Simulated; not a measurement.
The input, for the program:

```yaml
crystal:
  periodic: [false, false, false]
  atoms:
    - {symbol: F, position_ang: [-0.005867, -0.513113, 1.493230]}
    - {symbol: Ge, position_ang: [-0.006700, 0.232144, -0.065582]}
    - {symbol: O, position_ang: [0.041264, -0.552978, -1.491113]}
    - {symbol: H, position_ang: [-0.061513, 1.719076, 0.249838]}
basis:
  gaussian: {orbitals: def2-mTZVP}
correlation: {method: sc_nevpt2, electrons: outside_noble_gas, active_space: {window: {electrons: 2, orbitals: 2}, states: [{multiplicity: 1, weights: [1, 1]}], root: 5}}
scf: {lower_state_search: full}
```

```sh
$ dft run in.yaml --threads 1 --pin off --events-out ev --progress --plain --max-ram 2393MiB
```

**Question.** One thing in this input was set wrong on purpose, beside settings that are merely unusual. What is the gravest fault, and what does the program do?

**Answer.** Root beyond the states. How the run ends: refused.
```
Error: the active space averages no state 5, counted from zero
```

The run behind this (4 atoms in its input) lasted 0.03 s of wall time on one thread of Arm Neoverse V1. The host was shared, so the time is rough. The program was a development build.
